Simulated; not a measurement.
Equation of state of tin, beta-Sn (white tin)

Method: DFT, RPBE, plane waves (420 eV) with PAW, scalar-relativistic. (PAW data from PBE, frozen cores regenerated.)

The cell is scaled uniformly from the relaxed one, with fractional coordinates and shape fixed. Energies are extrapolated to zero smearing, pressures are those at the given smearing. Magnetic state: spin not included.

```tsv
V (Å³/atom)	E − E₀ (meV/atom)	P (GPa)
25.793	70.7	7.45
26.965	28.4	4.36
28.138	6.3	1.92
29.310	0.0	0.00
30.482	6.3	-1.52
31.655	22.5	-2.73
32.827	46.5	-3.68
```

Question: Fit a third-order Birch-Murnaghan equation.

Answer: V₀ = 29.26 Å³/atom, B₀ = 43 GPa, B₀′ = 4.9.

Time and hardware: 7 timed runs behind this (RPBE equation of state; inputs of 2 atoms) took 54 s to 1.8 min of wall time each (median 58 s), on one thread (processor not recorded). The program was a development build.
